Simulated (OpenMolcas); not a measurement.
# MP2/pcseg-1 run of C3H8S (2-propanethiol)

Aim: the energy change on altering one bond length of C3H8S (2-propanethiol) at MP2/pcseg-1, from 2 runs. 

Program for the calculation: OpenMolcas 26.06.

## (1) The system as given

C3H8S: 12 atoms, total charge 0, spin state singlet. As SMILES, `CC(C)S`. The coordinates come from a PBE0-D4/def2-TZVP relaxation.

Bond lengths: C1–C2 1.518 Å, C2–C3 1.518 Å, C2–S4 1.822 Å, C1–H5 1.090 Å, C1–H6 1.094 Å, C1–H7 1.094 Å, C2–H8 1.095 Å, C3–H9 1.095 Å, C3–H10 1.094 Å, C3–H11 1.090 Å, S4–H12 1.344 Å. Some angles: C1–C2–C3 112.3°, C1–C2–S4 111.9°, C3–C2–S4 111.9°, C1–C2–H8 109.0°, C3–C2–H8 109.0°, S4–C2–H8 102.2°, C2–C1–H5 111.4°, C2–C1–H6 110.6°, C2–C1–H7 110.4°, C2–C3–H9 110.4°.

## (2) A single-point energy at MP2/pcseg-1

geom.xyz reads:

```xyz
12

C     -0.718200     0.903300    -0.645500
C      0.229200    -0.261600    -0.424100
C      0.999400    -0.139100     0.877800
S     -0.623700    -1.866000    -0.560300
H     -1.246200     0.810700    -1.595000
H     -1.464100     0.948900     0.153100
H     -0.167900     1.849300    -0.642300
H      0.939900    -0.306500    -1.256300
H      1.569200     0.795200     0.898300
H      0.314200    -0.130300     1.730200
H      1.691000    -0.971700     1.009800
H     -1.445700    -1.687500     0.488200
```

job.input reads:

```
&GATEWAY
BasLib = $CurrDir
Coord = geom.xyz
Basis = pcseg-1
Group = NoSym
&SEWARD
&SCF
PrOrbitals = 1 1
&MBPT2
Frozen = 8
```

The basis set pcseg-1 is read from a file made from the Basis Set Exchange's data (not shown).

Command:

```console
$ export MOLCAS_MEM=1860
$ pymolcas job.input > job.log
```

The program printed, cut to the lines that bear on the results:

```text
--- Start Module: gateway ---
[...]
--- Stop Module: gateway /rc=_RC_ALL_IS_WELL_ ---
[...]
      Basis functions          100
[...]
--- Start Module: scf ---
[...]
       Convergence after  11 Iterations
[...]
::    Total SCF energy                               -515.7303526145
[...]
      Total spin, S                                     0.0000000000
[...]
      Total electronic charge=   42.000000
      Total            charge=   -0.000000
[...]
      Dipole Moment (debye):
      Origin of the operator (angstrom)=   -0.1792   -0.6880   -0.2555
                   X=  3.0521E-01               Y=  1.7072E+00               Z=  8.2369E-01           Total=  1.9200E+00
      Quadrupole Moment (debye*angstrom):
[...]
--- Stop Module: scf /rc=_RC_ALL_IS_WELL_ ---
[...]
--- Start Module: mbpt2 ---
[...]
WARNING!
Default frozen orbitals as non valence orbitals is overwritten by user input.
Default values:   8
[...]
       Reference weight ( Cref**2 )         =        0.83122
::    Total MBPT2 energy                             -516.3008140177
[...]
      Total MBPT2 calculations                           0.40      0.47
--- Stop Module: mbpt2 /rc=_RC_ALL_IS_WELL_ ---
[...]
```

Wall time 9 s (1 thread of Arm Neoverse V1, shared host); peak memory 0.56 GiB.

## (3) The distorted shape at the same level

geom.xyz reads:

```xyz
12

C     -0.504993     1.304366    -0.611453
C      0.442407     0.139466    -0.390053
C      1.212607     0.261966     0.911847
S     -0.623700    -1.866000    -0.560300
H     -1.032993     1.211766    -1.560953
H     -1.250893     1.349966     0.187147
H      0.045307     2.250366    -0.608253
H      1.153107     0.094566    -1.222253
H      1.782407     1.196266     0.932347
H      0.527407     0.270766     1.764247
H      1.904207    -0.570634     1.043847
H     -1.445700    -1.687500     0.488200
```

job.input reads:

```
* C3H8S MP2

&gateway
  baslib=$CurrDir
  coord=geom.xyz
  basis=pcseg-1
  group=NoSym

&seward

&scf
  prorbitals=1 1

&mbpt2
  frozen=8
```

The basis set pcseg-1 is read from a file made from the Basis Set Exchange's data (not shown).

Command:

```console
$ export MOLCAS_MEM=1860
$ pymolcas job.input > job.log
```

The program printed, cut to the lines that bear on the results:

```text
--- Start Module: gateway ---
[...]
--- Stop Module: gateway /rc=_RC_ALL_IS_WELL_ ---
[...]
      Basis functions          100
[...]
--- Start Module: scf ---
[...]
       Convergence after  11 Iterations
[...]
::    Total SCF energy                               -515.6919466116
[...]
      Total spin, S                                     0.0000000000
[...]
      Total electronic charge=   42.000000
      Total            charge=   -0.000000
[...]
      Dipole Moment (debye):
      Origin of the operator (angstrom)=   -0.0585   -0.4609   -0.2362
                   X=  8.0184E-01               Y=  2.8560E+00               Z=  1.0499E+00           Total=  3.1467E+00
      Quadrupole Moment (debye*angstrom):
[...]
--- Stop Module: scf /rc=_RC_ALL_IS_WELL_ ---
[...]
--- Start Module: mbpt2 ---
[...]
WARNING!
Default frozen orbitals as non valence orbitals is overwritten by user input.
Default values:   8
[...]
       Reference weight ( Cref**2 )         =        0.82404
::    Total MBPT2 energy                             -516.2634332138
[...]
      Total MBPT2 calculations                           0.40      0.45
--- Stop Module: mbpt2 /rc=_RC_ALL_IS_WELL_ ---
[...]
```

Run time: 9 s. Hardware: 1 thread of Arm Neoverse V1, shared host; peak memory 0.56 GiB.

## (4) Summary of results

Level: MP2/pcseg-1, 8 core orbitals frozen.

| quantity | value |
| --- | --- |
| first shape: total energy | -516.30081 Eh |
| first shape: dipole moment (mean-field density) | 1.92 D |
| first shape: HOMO energy (Hartree–Fock orbitals) | -9.68 eV |
| first shape: LUMO energy (Hartree–Fock orbitals) | 3.76 eV |
| first shape: HOMO–LUMO gap (Hartree–Fock orbitals) | 13.43 eV |
| first shape: correlation energy (8 core orbitals frozen) | -570.5 mEh |
| distorted shape: total energy | -516.26343 Eh |
| distorted shape: dipole moment (mean-field density) | 3.15 D |
| distorted shape: HOMO energy (Hartree–Fock orbitals) | -9.58 eV |
| distorted shape: LUMO energy (Hartree–Fock orbitals) | 2.55 eV |
| distorted shape: HOMO–LUMO gap (Hartree–Fock orbitals) | 12.13 eV |
| distorted shape: correlation energy (8 core orbitals frozen) | -571.5 mEh |
| energy change with the C2–S4 bond stretched from 1.822 to 2.278 Å | 1.017 eV |

**Reading.** With the C2–S4 bond stretched from 1.822 to 2.278 Å the energy rises by 1.02 eV (23 kcal/mol). The first shape isn't relaxed at this level, so the change isn't measured from a minimum.
